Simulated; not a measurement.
System: SiO, charge 1, doublet. SiO+ (parent SMILES O=[Si], doublet).
B3LYP-D3(BJ)/def2-TZVP minimum from the program:
```xyz
2

Si     0.0000     0.0000    -0.5538
O      0.0000     0.0000     0.9691
```
Charge +1, spin multiplicity 2.

Total energies in cc-pV(Q+d)Z, 9 correlated electrons, 6 frozen orbitals. UHF or UKS for unpaired electrons; spin-orbit terms are left out. Correlated methods leave the cores frozen. No relativity. The UHF reference of OSi+ (parent SMILES O=[Si], doublet) is spin-contaminated (<S^2> up to 0.05 over the pure value in the sets run). The determinant of OSi+ (parent SMILES O=[Si], doublet) is a saddle point of the SCF energy; a lower one exists, which strains HF and MP2. The spin of OSi+ (parent SMILES O=[Si], doublet) was assumed, and the state is the lowest found for it by CCSD, not by HF: another doublet state has the lower HF energy (-363.48997 Eh) but the higher CCSD energy.

| method | program | energy (Eh) | minus CCSDT(Q) (mEh) |
|---|---|---|---|
| HF | unnamed code | -363.47058 | 340.03 |
| MP2 | unnamed code | -363.76441 | 46.21 |
| CCSD | unnamed code | -363.78945 | 21.17 |
| CCSD(T) | unnamed code | -363.80607 | 4.55 |
| CCSDT(Q) | unnamed code | -363.81062 | 0.00 |

Rough core times of the program's runs on a shared machine: CCSD(T) 5 min, CCSDT(Q) 30 min.
